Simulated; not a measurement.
Input (wB97X/def2-TZVPD):

Input:
```yaml
crystal:
  periodic: [false, false, false]
  atoms:
    - {symbol: F, position_ang: [-1.10576079, -0.33377038, -0.03049762]}
    - {symbol: C, position_ang: [-0.01797535, 0.53550332, 0.05381978]}
    - {symbol: F, position_ang: [1.12565878, -0.25901047, -0.02907874]}
    - {symbol: H, position_ang: [-0.03275720, 0.95582699, 1.15409180]}
    - {symbol: H, position_ang: [-0.03847267, 1.16618076, -0.94082329]}
basis:
  gaussian:
    orbitals: def2-TZVPD
hamiltonian:
  xc: {name: wB97X}
```

End of the output:

```
integrals: 0.05 GiB planned
670 factors; their error is unknown
integrals: 0.08 GiB planned
223 factors; integrals over basis functions are off by at most 2.2e-5 eV
mean field: 0.50 GiB planned
mean field evaluation 1: about -6502.4782 eV, gradient 3.5e1 eV
mean field evaluation 2: about -6502.2589 eV, gradient 4.0e1 eV
mean field evaluation 4: about -6504.2190 eV, gradient 4.8e-1 eV
mean field evaluation 8: about -6504.2154 eV, gradient 3.9e-1 eV
mean field evaluation 16: about -6504.2156 eV, gradient 2.5e-5 eV
mean field -6504.21562298 eV, -239.0255154287 hartree, gradient 1.8e-5 eV, S^2 0.000000; 0 other end points of the search recorded, 0 dependent functions left out
reference -6504.21558285 eV, -239.0255139542 hartree; 13, 13 occupied and 122, 122 virtual orbitals, 670 factors
Total energy: -6504.21558285 eV, -239.0255139542 hartree
```
